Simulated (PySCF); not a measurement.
Choosing a molecule for a target property.

Each SMILES stands for a single optimised conformer of the isolated species, non-relativistic unless stated; the electronic structure was computed with PySCF and density fitting.

Dipoles, sizes and rotational constants follow the conformer. The torsions of the flexible species, by atom-mapped SMILES:
- `[CH:1]#[C:2][Si@@H:3]([Cl:4])[C@@H:5]([CH3:6])[O:7][CH3:8]`: C2–Si3–C5–C6 -16°, Si3–C5–O7–C8 168°
- `[CH:1]#[C:2]/[CH:3]=[CH:4]/[N:5]([SiH3:6])[SiH2:7][F:8]`: C3–C4–N5–Si6 0°, C4–N5–Si7–F8 177°
- `[CH2:1]=[CH:2][CH2:3][c:4]1[n:5][cH:6][cH:7][cH:8][n:9]1`: C1–C2–C3–C4 116°, C2–C3–C4–N5 -104°
- `[N:1]#[C:2]/[C:3](=[CH:4]\[F:5])[CH:6]([SiH3:7])[SiH3:8]`: C2–C3–C6–Si7 63°
- `[NH2:1][SH:2]`: H–N1–S2–H -120°
- `[N:1]#[C:2]/[C:3]([SiH3:4])=[C:5](\[SiH3:6])[CH2:7][F:8]`: C3–C5–C7–F8 0°
- `[CH2:1]=[C:2]([CH:3]=[O:4])[SiH2:5][C:6](=[O:7])[OH:8]`: C1–C2–C3–O4 176°, C1–C2–Si5–C6 128°, C2–Si5–C6–O7 -42°, H–O8–C6–Si5 -176°
- `[CH3:1][SiH2:2]/[CH:3]=[C:4](/[Cl:5])[C:6]([CH3:7])=[O:8]`: C1–Si2–C3–C4 -76°, C3–C4–C6–C7 -177°
- `[CH3:1][CH2:2][c:3]1[cH:4][nH:5][cH:6][nH+:7]1`: C1–C2–C3–C4 -96°

Question: Wanted: lowest singlet excitation below 5.9 eV (TDDFT CAM-B3LYP/def2-SVPD) and smallest rotational constant below 0.6 GHz (GFN2-xTB), at GFN2-xTB geometries. Which candidate meets both?
A. `C#C/C=C/N([SiH3])[SiH2]F`
B. `N#C/C(=C\F)C([SiH3])[SiH3]`
C. `C=CCc1ncccn1`
D. `C#C[Si@@H](Cl)[C@@H](C)OC`

Answer: A. Computed values:
```
                   species  lowest singlet excitation  smallest rotational constant
              C=CCc1ncccn1                    4.49 eV                     0.960 GHz
  C#C/C=C/N([SiH3])[SiH2]F                    5.20 eV                     0.560 GHz
N#C/C(=C\F)C([SiH3])[SiH3]                    5.71 eV                     0.862 GHz
 C#C[Si@@H](Cl)[C@@H](C)OC                    6.02 eV                     0.712 GHz
```

Question: Wanted: lowest triplet excitation (Tamm–Dancoff) above 3.37 eV (TDA CAM-B3LYP/def2-SVPD) and dipole moment below 2 D (CAM-B3LYP/def2-SVPD), at GFN2-xTB geometries. Which candidate meets both?
A. `SN` (H3NS)
B. `c1ccc2nsnc2c1` (C6H4N2S)
C. `N#C/C([SiH3])=C(\[SiH3])CF` (C4H8FNSi2)
D. `C#C[Si@@H](Cl)[C@@H](C)OC` (C5H9ClOSi)
E. `C#C/C=C/N([SiH3])[SiH2]F` (C4H8FNSi2)

Answer: A. Computed values:
| species | lowest triplet excitation (Tamm–Dancoff) | dipole moment |
| --- | --- | --- |
| c1ccc2nsnc2c1 (C6H4N2S) | 2.65 eV | 1.81 D |
| C#C/C=C/N([SiH3])[SiH2]F (C4H8FNSi2) | 3.31 eV | 0.52 D |
| N#C/C([SiH3])=C(\[SiH3])CF (C4H8FNSi2) | 3.42 eV | 4.12 D |
| SN (H3NS) | 4.62 eV | 1.02 D |
| C#C[Si@@H](Cl)[C@@H](C)OC (C5H9ClOSi) | 5.01 eV | 2.10 D |

Question: Wanted: HOMO–LUMO gap below 8.2 eV (CAM-B3LYP/def2-SVPD) and static isotropic polarisability above 103 au (CAM-B3LYP/def2-SVPD), at GFN2-xTB geometries. Which candidate meets both?
A. `n1c(nccc1)CC=C` (C7H8N2)
B. `C(/C#C)=C\N([SiH3])[SiH2]F` (C4H8FNSi2)
C. `NS` (H3NS)
D. `C=C(C=O)[SiH2]C(=O)O` (C4H6O3Si)
E. `N#C/C([SiH3])=C(\[SiH3])CF` (C4H8FNSi2)
F. `C#C[Si@@H](Cl)[C@@H](C)OC` (C5H9ClOSi)

Answer: B. Computed values:
```csv
species,HOMO–LUMO gap,static isotropic polarisability
C(/C#C)=C\N([SiH3])[SiH2]F (C4H8FNSi2),7.92 eV,109.6 au
C=C(C=O)[SiH2]C(=O)O (C4H6O3Si),8.07 eV,84.3 au
N#C/C([SiH3])=C(\[SiH3])CF (C4H8FNSi2),8.37 eV,105.9 au
n1c(nccc1)CC=C (C7H8N2),8.62 eV,92.5 au
NS (H3NS),9.06 eV,32.2 au
C#C[Si@@H](Cl)[C@@H](C)OC (C5H9ClOSi),9.63 eV,100.2 au
```

Question: Wanted: HOMO energy between -11 eV and -9.2 eV (CAM-B3LYP/def2-SVPD) and electronic spatial extent ⟨r²⟩ about the centre of nuclear charge below 1800 bohr² (CAM-B3LYP/def2-SVPD), at GFN2-xTB geometries. Which candidate meets both?
A. `CCc1c[nH]c[nH+]1` ([C5H9N2]+)
B. `N#C/C([SiH3])=C(\[SiH3])CF` (C4H8FNSi2)
C. `C#C[Si@@H](Cl)[C@@H](C)OC` (C5H9ClOSi)
D. `SN` (H3NS)
E. `c1c2nsnc2ccc1` (C6H4N2S)
F. `C#C/C=C/N([SiH3])[SiH2]F` (C4H8FNSi2)
G. `C[SiH2]/C=C(/Cl)C(C)=O` (C5H9ClOSi)

Answer: B. Computed values:
```csv
species,HOMO energy,electronic spatial extent ⟨r²⟩ about the centre of nuclear charge
CCc1c[nH]c[nH+]1 ([C5H9N2]+),-13.35 eV,764 bohr²
N#C/C([SiH3])=C(\[SiH3])CF (C4H8FNSi2),-9.33 eV,1550 bohr²
C[SiH2]/C=C(/Cl)C(C)=O (C5H9ClOSi),-9.17 eV,1601 bohr²
C#C[Si@@H](Cl)[C@@H](C)OC (C5H9ClOSi),-9.07 eV,1669 bohr²
SN (H3NS),-8.51 eV,126 bohr²
c1c2nsnc2ccc1 (C6H4N2S),-8.30 eV,1156 bohr²
C#C/C=C/N([SiH3])[SiH2]F (C4H8FNSi2),-7.49 eV,1885 bohr²
```

Timing: 10 timed runs behind this (TDDFT CAM-B3LYP/def2-SVPD; inputs of 5 to 17 atoms) took 2.2 s to 3.1 min of wall time each (median 2 min), on one thread of various AMD EPYC, Arm Neoverse and Intel Xeon processors (where recorded). Some hosts were shared with other jobs.
